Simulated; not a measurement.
Input (CCSD(T)/STO-3G):

Input:
```yaml
crystal:
  periodic: [false, false, false]
  atoms:
    - {symbol: C, position_ang: [-0.00558322, 1.06374512, -0.38603103]}
    - {symbol: C, position_ang: [0.00619137, -1.03716485, -0.05773859]}
    - {symbol: C, position_ang: [-1.06341923, 0.06866804, 0.11781767]}
    - {symbol: C, position_ang: [1.06212711, 0.08115274, 0.12147835]}
    - {symbol: H, position_ang: [-0.01226405, 2.06753296, 0.06973792]}
    - {symbol: H, position_ang: [0.01023035, -1.42530440, -1.07919593]}
    - {symbol: H, position_ang: [0.00987292, -1.87345395, 0.65675121]}
    - {symbol: H, position_ang: [-1.32708106, 0.11676990, 1.20906634]}
    - {symbol: H, position_ang: [-2.01630986, -0.04998724, -0.42504701]}
    - {symbol: H, position_ang: [1.32144553, 0.13232640, 1.21362771]}
    - {symbol: H, position_ang: [2.01820998, -0.02628991, -0.41809864]}
basis:
  gaussian:
    orbitals: STO-3G
total_charge: -1
magnetization: {spin_polarized: false}
correlation: {method: ccsd_t, electrons: outside_noble_gas}
```

Output:

```
Functional definition: HF
integrals: 0.00 GiB planned
380 factors; integrals over basis functions are off by at most 5.4e-5 eV
mean field: 0.07 GiB planned
mean field evaluation 1: about -4172.1006 eV, gradient 2.4e1 eV
mean field evaluation 2: about -4172.3746 eV, gradient 2.4e1 eV
mean field evaluation 4: about -4174.4505 eV, gradient 1.7e0 eV
mean field evaluation 8: about -4174.4655 eV, gradient 3.2e-2 eV
mean field evaluation 16: about -4174.2052 eV, gradient 2.6e-1 eV
mean field -4174.46546341 eV, -153.4087762260 hartree, gradient 2.5e-6 eV, S^2 0.000000; 0 other end points of the search recorded, 0 dependent functions left out
4 core orbitals not correlated
reference -4174.46546341 eV, -153.4087762260 hartree; 12, 12 occupied and 11, 11 virtual orbitals, 380 factors
second order -5.29693447 eV of doubles, -0.00000000 eV of singles
coupled cluster: 0.05 GiB planned
cycle   1  -6.42947278 eV  change    -1.1e0 eV  update   7.7e-2
cycle   2  -6.94517015 eV  change   -5.2e-1 eV  update   2.9e-2
cycle   3  -6.98027288 eV  change   -3.5e-2 eV  update   6.6e-3
cycle   4  -6.98545822 eV  change   -5.2e-3 eV  update   2.4e-3
cycle   5  -6.98506118 eV  change    4.0e-4 eV  update   6.9e-4
cycle   6  -6.98480765 eV  change    2.5e-4 eV  update   2.2e-4
cycle   7  -6.98463995 eV  change    1.7e-4 eV  update   8.8e-5
cycle   8  -6.98463544 eV  change    4.5e-6 eV  update   2.2e-5
perturbative correction -0.06502292 eV, -0.0023895482 hartree
Total energy: -4181.51512177 eV, -153.6678463923 hartree
```
